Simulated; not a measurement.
# Telling isomers of C2H2B+ apart by their spectra

These gas-phase data were calculated for one isomer of C2H2B+ at B3LYP-D3(BJ)/6-311G** (harmonic, unscaled wavenumbers; equilibrium rotational constants with average atomic masses):

```
rotational constants            : 9.838 GHz
all wavenumbers above 1500 cm⁻¹ : 3372, 2888, 2173
```

Candidates:

(1) `[BH+]C#C`, a singlet
(2) `[B+]1C=C1`, a singlet

Problem. Which structure fits?

Solution. Candidate (1). The band at 3372 cm⁻¹ lies where the ≡C–H stretch is expected; (2) has no mode between 3300 and 3560 cm⁻¹.

The same quantities for all candidates:

```tsv
	rotational constants (GHz)	wavenumbers above 1500 cm⁻¹	E above the lowest, B3LYP-D3(BJ)/6-311G** (kcal/mol)
(1)	9.838	3372, 2888, 2173	0.0
(2)	38.99, 29.54, 16.81	3257, 3249, 1582	31.3
```

Harmonic stretches to hydrogen usually lie a few per cent above observed fundamentals. Programs: an electronic-structure code.

Cost: 4 timed runs behind this (inputs of 5 atoms) took 8.7 to 44 s of wall time each, on one thread of Intel Xeon at 2.5 GHz (Skylake/Cascade Lake). The hosts were shared with other jobs. The program was a development build.
